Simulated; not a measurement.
Telling isomers of CH4FSi apart by their spectra

These gas-phase data were calculated for one isomer of CH4FSi at BLYP-D3(BJ)/def2-SVP (harmonic, unscaled wavenumbers; equilibrium rotational constants with average atomic masses):

```
rotational constants            : 21.57, 6.583, 5.37 GHz
all wavenumbers above 1500 cm⁻¹ : 3053, 3031, 2944, 2066
```

Candidates:

(1) `FC[SiH2]`, a doublet
(2) `C[SiH]F`, a doublet
(3) `[CH2][SiH2]F`, a doublet

Task: Which structure fits?

Result: Candidate (2). 1 mode lies between 2000 and 2380 cm⁻¹, one for each Si–H bond, while (1) has 2, (3) has 2.

The same quantities for all candidates:

```tsv
	rotational constants (GHz)	wavenumbers above 1500 cm⁻¹	E above the lowest, BLYP-D3(BJ)/def2-SVP (kcal/mol)
(1)	31.04, 5.028, 4.551	2964, 2902, 2140, 2107	50.8
(2)	21.57, 6.583, 5.37	3053, 3031, 2944, 2066	0.0
(3)	20.73, 6.784, 5.56	3143, 3046, 2180, 2152	11.2
```

Harmonic stretches to hydrogen usually lie a few per cent above observed fundamentals. Each candidate is one conformer. Open shells are spin-unrestricted. Programs: an electronic-structure code.

Time and hardware: 7 timed runs behind this (inputs of 7 atoms) needed 18 to 65 s of wall time each (median 52 s), on one thread of Arm Neoverse V1. Launch command: `dft run input.yaml --threads 1 --pin off --max-ram 2610MiB --events-out events.jsonl --progress --plain --runs-dir runs`. The hosts were shared with other jobs. The program was a development build.
